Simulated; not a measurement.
System: oxygen atom, O (charge 0, triplet).

Quantity: ionisation energy (to the quartet state of charge +1; each state is the SCF solution reached for its spin), in eV. Correlated levels leave the core frozen unless marked. UHF or UKS for open shells. Spin-orbit coupling is left out. No relativistic terms. CBS(X,Y): correlation extrapolated as X^-3; Hartree-Fock from the larger set.

| level | program | ionisation energy (eV) |
|---|---|---|
| B3LYP/def2-TZVPD | unnamed code | ___ |
| PBE0/def2-TZVPD | unnamed code | ___ |
| wB97M-V/def2-TZVPD | unnamed code | ___ |
| B2PLYP/def2-TZVPD | unnamed code | 13.76 |
| SCS-MP2/aug-cc-pVDZ | unnamed code | 13.11 |
| SCS-MP2/def2-SVPD | unnamed code | 13.18 |
| SCS-MP2/aug-cc-pVTZ | unnamed code | 13.44 |
| SCS-MP2/aug-cc-pVQZ | unnamed code | 13.56 |
| CCSD/def2-SVPD | unnamed code | 13.19 |
| CCSD(T)/CBS(aug-cc-pVTZ,aug-cc-pVQZ) | unnamed code | 13.59 |

Task: What belongs in the gaps?

Result: 
- B3LYP/def2-TZVPD, ionisation energy (eV): 14.13
- PBE0/def2-TZVPD, ionisation energy (eV): 13.84
- wB97M-V/def2-TZVPD, ionisation energy (eV): 13.80

The program is a quantum-chemistry and plane-wave code.
